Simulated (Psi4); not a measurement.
# One shape, several levels: triplet BH3S

We compute a comparison of 3 runs (UHF/def2-TZVP, UMP2/def2-TZVP, UCCSD/def2-TZVP) of triplet BH3S. 

The results are computed with Psi4 1.11.

## 1. The molecule

BH3S: 5 atoms, total charge 0, spin state triplet. As SMILES of the parent species, `BS`. The coordinates come from a PBE0-D4/def2-TZVP relaxation. This is one conformer, not always the lowest. That shape belongs to the parent species and isn't relaxed for this state.

Bond lengths: B1–S2 1.765 Å, B1–H3 1.192 Å, B1–H4 1.190 Å, S2–H5 1.344 Å. Angles: B1–S2–H5 99.2°, S2–B1–H3 115.8°, S2–B1–H4 121.4°, H3–B1–H4 122.7°.

## 2. A single-point energy at UHF/def2-TZVP (run 1)

bh3s.json reads:

```json
{
 "schema_name": "qcschema_input",
 "schema_version": 1,
 "molecule": {
  "schema_name": "qcschema_molecule",
  "schema_version": 2,
  "symbols": ["B", "S", "H", "H", "H"],
  "geometry": [-0.74096161, -0.7955747, 0.16648487, 0.30556871, 2.33740224, -0.29158474, -2.95345296, -1.05144362, 0.49926564, 0.69371846, -2.52769766, 0.14021768, 2.78942473, 1.89804092, -0.59261811],
  "molecular_charge": 0,
  "molecular_multiplicity": 3,
  "fix_symmetry": "c1"
 },
 "driver": "energy",
 "model": {
  "method": "scf",
  "basis": "def2-TZVP"
 },
 "keywords": {
  "reference": "uhf",
  "puream": true,
  "e_convergence": 1e-09,
  "d_convergence": 1e-08,
  "scf_type": "pk",
  "maxiter": 200
 }
}
```

The run is started by

```console
$ psi4 --qcschema bh3s.json -n 1 --memory 1600MB
```

stdout:

```text
[...]
                   'protocols': {'error_correction': {'default_policy': True, 'policies': None},
                                 'native_files': 'none',
[...]
  Running in c1 symmetry.
[...]
  Nuclear repulsion =   43.070549026987024
[...]
  Multiplicity = 3
[...]
  Nalpha       = 13
  Nbeta        = 11
[...]
    Number of basis functions: 86
[...]
   @UHF iter   1:  -423.69375594130139   -2.85085e-01   3.56063e-03 DIIS/ADIIS
[...]
   @UHF iter  26:  -423.78011890897710   -1.36424e-11   5.71926e-09 DIIS
[...]
   @S^2 Observed:                2.038433283E+00
[...]
    Orbital Energies [Eh]
    ---------------------
    Alpha Occupied:
       1A    -92.050123     2A     -9.054069     3A     -7.576735
       4A     -6.747822     5A     -6.732598     6A     -6.731937
       7A     -1.078495     8A     -0.735631     9A     -0.631003
      10A     -0.547096    11A     -0.490343    12A     -0.475658
      13A     -0.231240
    Alpha Virtual:
      14A      0.100694    15A      0.154399    16A      0.160536
      17A      0.180203    18A      0.219710    19A      0.230075
      20A      0.278266    21A      0.294697    22A      0.329588
      23A      0.371201    24A      0.408887    25A      0.412373
[...]
  @UHF Final Energy:  -423.78011890897710
   => Energetics <=
    Nuclear Repulsion Energy =             43.0705490269870239
    One-Electron Energy =                -668.7290627980589761
    Two-Electron Energy =                 201.8783948620948365
    Total Energy =                       -423.7801189089771015
  UHF NO Occupations:
  HONO-2 :   11  A 1.9908584
  HONO-1 :   12  A 1.0000000
[...]
 Multipole Moments:
 ------------------------------------------------------------------------------------
     Multipole            Electronic (a.u.)      Nuclear  (a.u.)        Total (a.u.)
 ------------------------------------------------------------------------------------
 L = 1.  Multiply by 2.5417464519 to convert [e a0] to [Debye]
 Dipole X            :          0.2246026            0.5944334            0.8190360
 Dipole Y            :          2.8307714           -1.7936679            1.0371035
 Dipole Z            :         -0.3137875            0.0965434           -0.2172441
 Magnitude           :                                                    1.3392530
[...]
```

The result, in JSON:

```text
{
 "driver": "energy",
 "model": {
  "method": "scf",
  "basis": "def2-TZVP"
 },
 "success": true,
 "return_result": -423.7801189089771,
 "properties": {
  "calcinfo_nbasis": 86,
  "calcinfo_nmo": 86,
  "calcinfo_nalpha": 13,
  "calcinfo_nbeta": 11,
  "calcinfo_natom": 5,
  "nuclear_repulsion_energy": 43.070549026987024,
  "return_energy": -423.7801189089771,
  "scf_one_electron_energy": -668.729062798059,
  "scf_two_electron_energy": 201.87839486209484,
  "scf_dipole_moment": [0.8190359938831653, 1.0371035263202941, -0.2172441157836057],
  "scf_total_energy": -423.7801189089771,
  "scf_iterations": 26
 }
}
```

Run time: 4.8 s. Hardware: 1 thread of Intel Xeon Platinum 8259CL at 2.50GHz (Skylake/Cascade Lake), shared host; peak memory 0.31 GiB.

## 3. The energy at UMP2/def2-TZVP (run 2)

bh3s.in reads:

```
memory 1600 MB

molecule {
  0 3
  B     -0.392100    -0.421000     0.088100
  S      0.161700     1.236900    -0.154300
  H     -1.562900    -0.556400     0.264200
  H      0.367100    -1.337600     0.074200
  H      1.476100     1.004400    -0.313600
  symmetry c1
}

set basis def2-TZVP
set reference uhf
set puream true
set e_convergence 1e-09
set d_convergence 1e-08
set scf_type pk
set num_frozen_docc 6
set mp2_type conv
set maxiter 200

energy_value = energy("mp2")
print_variables()
```

The run is started by

```console
$ psi4 -n 1 bh3s.in bh3s.out
```

bh3s.out:

```text
[...]
  Running in c1 symmetry.
[...]
  Nuclear repulsion =   43.070548964180006
[...]
  Multiplicity = 3
[...]
  Nalpha       = 13
  Nbeta        = 11
[...]
    Number of basis functions: 86
[...]
   @UHF iter   1:  -423.69375594211925   -2.85085e-01   3.56063e-03 DIIS/ADIIS
[...]
   @UHF iter  26:  -423.78011890960119   -1.44382e-11   5.71947e-09 DIIS
[...]
   @S^2 Observed:                2.038433283E+00
[...]
    Orbital Energies [Eh]
    ---------------------
    Alpha Occupied:
       1A    -92.050123     2A     -9.054069     3A     -7.576735
       4A     -6.747822     5A     -6.732598     6A     -6.731937
       7A     -1.078495     8A     -0.735631     9A     -0.631003
      10A     -0.547096    11A     -0.490343    12A     -0.475658
      13A     -0.231240
    Alpha Virtual:
      14A      0.100694    15A      0.154399    16A      0.160536
      17A      0.180203    18A      0.219710    19A      0.230075
      20A      0.278266    21A      0.294697    22A      0.329588
      23A      0.371201    24A      0.408887    25A      0.412373
[...]
  @UHF Final Energy:  -423.78011890960119
   => Energetics <=
    Nuclear Repulsion Energy =             43.0705489641800057
    One-Electron Energy =                -668.7290626764811350
    Two-Electron Energy =                 201.8783948026999155
    Total Energy =                       -423.7801189096011854
  UHF NO Occupations:
  HONO-2 :   11  A 1.9908584
  HONO-1 :   12  A 1.0000000
[...]
 Multipole Moments:
 ------------------------------------------------------------------------------------
     Multipole            Electronic (a.u.)      Nuclear  (a.u.)        Total (a.u.)
 ------------------------------------------------------------------------------------
 L = 1.  Multiply by 2.5417464519 to convert [e a0] to [Debye]
 Dipole X            :          0.2246026            0.5944334            0.8190360
 Dipole Y            :          2.8307714           -1.7936679            1.0371035
 Dipole Z            :         -0.3137875            0.0965434           -0.2172441
 Magnitude           :                                                    1.3392530
[...]
	SCS-MP2 Total Energy (a.u.)        :  -424.04496381595629
	SOS-MP2 Total Energy (a.u.)        :  -424.02598010233140
	SCSN-MP2 Total Energy (a.u.)       :  -423.88035291754045
[...]
	SOS-PI-MP2 Total Energy (a.u.)     :  -424.06695696778644
[...]
	MP2 Total Energy (a.u.)            :  -424.04195437775093
[...]
```

Wall time 7.2 s (1 thread of Intel Xeon Platinum 8259CL at 2.50GHz (Skylake/Cascade Lake), shared host); peak memory 0.41 GiB.

## 4. The energy at UCCSD/def2-TZVP (run 3)

input.dat reads:

```
memory 1600 MB

molecule molecule1 {
  0 3
  B
  S 1 r2
  H 1 r3 2 a3
  H 1 r4 3 a4 2 d4
  H 2 r5 1 a5 4 d5

  r2 = 1.764677
  r3 = 1.191687
  a3 = 115.80877
  r4 = 1.190266
  a4 = 122.74425
  d4 = 179.99835
  r5 = 1.344277
  a5 = 99.24392
  d5 = 0.00094
  units angstrom
  symmetry c1
}

set basis def2-TZVP
set reference uhf
set puream true
set e_convergence 1e-09
set d_convergence 1e-08
set scf_type pk
set num_frozen_docc 6
set maxiter 200

energy("ccsd")
print_variables()
```

The run is started by

```console
$ psi4 -i input.dat -o output.dat -n 1
```

output.dat:

```text
[...]
  Running in c1 symmetry.
[...]
  Nuclear repulsion =   43.070545708620287
[...]
  Multiplicity = 3
[...]
  Nalpha       = 13
  Nbeta        = 11
[...]
    Number of basis functions: 86
[...]
   @UHF iter   1:  -423.69375596497053   -2.85086e-01   3.56063e-03 ADIIS/DIIS
[...]
   @UHF iter  26:  -423.78011892256865   -1.45519e-11   5.68730e-09 DIIS
[...]
   @S^2 Observed:                2.038433292E+00
[...]
    Orbital Energies [Eh]
    ---------------------
    Alpha Occupied:
       1A    -92.050123     2A     -9.054069     3A     -7.576735
       4A     -6.747822     5A     -6.732598     6A     -6.731937
       7A     -1.078495     8A     -0.735631     9A     -0.631003
      10A     -0.547096    11A     -0.490343    12A     -0.475658
      13A     -0.231240
    Alpha Virtual:
      14A      0.100694    15A      0.154399    16A      0.160536
      17A      0.180203    18A      0.219710    19A      0.230075
      20A      0.278266    21A      0.294697    22A      0.329588
      23A      0.371201    24A      0.408887    25A      0.412373
[...]
  @UHF Final Energy:  -423.78011892256865
   => Energetics <=
    Nuclear Repulsion Energy =             43.0705457086202870
    One-Electron Energy =                -668.7290563209055563
    Two-Electron Energy =                 201.8783916897165511
    Total Energy =                       -423.7801189225687040
  UHF NO Occupations:
  HONO-2 :   11  A 1.9908584
  HONO-1 :   12  A 1.0000000
[...]
 Multipole Moments:
 ------------------------------------------------------------------------------------
     Multipole            Electronic (a.u.)      Nuclear  (a.u.)        Total (a.u.)
 ------------------------------------------------------------------------------------
 L = 1.  Multiply by 2.5417464519 to convert [e a0] to [Debye]
 Dipole X            :          0.0000220           -0.0000401           -0.0000181
 Dipole Y            :          0.6871867           -1.1376402           -0.4504535
 Dipole Z            :          2.7730760           -1.5118501            1.2612259
 Magnitude           :                                                    1.3392532
[...]
      * MP2 total energy                      = -424.041954388468923
[...]
      * CCSD total energy                     = -424.086604911971619
[...]
```

It took 49 s on 1 thread of Intel Xeon Platinum 8259CL at 2.50GHz (Skylake/Cascade Lake), shared host; peak memory 0.71 GiB.

## 5. The series

| run | level | frozen core orbitals | mp2 type | energy (Eh) | HOMO energy (eV) | LUMO energy (eV) | ⟨S²⟩ | wall time |
| --- | --- | --- | --- | --- | --- | --- | --- | --- |
| 1 | UHF/def2-TZVP | 0 | – | -423.780119 | -6.29 | -2.98 | 2.038 | 4.8 s |
| 2 | UMP2/def2-TZVP | 6 | conv | -424.041954 | -6.29 | -2.98 | 2.038 | 7.2 s |
| 3 | UCCSD/def2-TZVP | 6 | – | -424.086605 | -6.29 | -2.98 | 2.038 | 49 s |

## 6. What came out

```
                                                         quantity          value
                                              run 3: total energy  -424.08660 Eh
run 3: HOMO energy (Hartree–Fock orbitals) (highest over α and β)       -6.29 eV
 run 3: LUMO energy (Hartree–Fock orbitals) (lowest over α and β)       -2.98 eV
               run 3: correlation energy (6 core orbitals frozen)     -306.5 mEh
                         run 3: ⟨S²⟩ of the reference determinant          2.038
                                             run 3: T1 diagnostic          0.106
```

What this shows: Below the UHF energy at the same shape and in the same basis (def2-TZVP): UMP2 -261.8 mEh; UCCSD -306.5 mEh. In run 3 the T1 diagnostic is large, so a single reference may not serve. All runs together took 61 s, the longest 49 s.
